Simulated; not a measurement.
Coupled-cluster diagnostics for the cluster C5⁻.

Geometry of the doublet (PBE-D4/def2-SVPD):

```xyz
5

C    -1.434   -0.877   -0.247
C    -0.165   -0.236   -0.062
C    -0.300   -1.621   -0.408
C     0.592    0.853    0.224
C     1.307    1.881    0.492
```

Correlated methods freeze 5 core orbitals. Another isomer (doublet) lies 0.50 eV lower at PBE0-D4/def2-TZVPD; other spin states weren't run for this one.

**Question.** Estimate the CCSD(T) correlation energy, the shares of MP2 and (T), T1 and the reference's ⟨S²⟩ for: charge -1, doublet, own geometry in def2-TZVPPD; and the rough time on 4 threads of Arm Neoverse V2 on a shared host.

**Answer.** 
```json
{"state": "charge -1, doublet, own geometry", "basis": "def2-TZVPPD", "correlation (eV)": "-20.908", "MP2 share (%)": "91.1", "(T) share (%)": "6.6", "T1": "0.035", "⟨S²⟩ (pure)": "0.96 (0.75)", "wall time": "6.2 min", "remarks": "spin-contaminated (⟨S²⟩ 0.96)"}
```
Customary marks for T1 are 0.02 (closed shells), 0.045 (open shells) and about 0.05 (3d metals). T1 exceeds 0.02 in 1 of 1 rows and 0.045 in 0; the higher it lies, the less the single-reference result can be trusted.
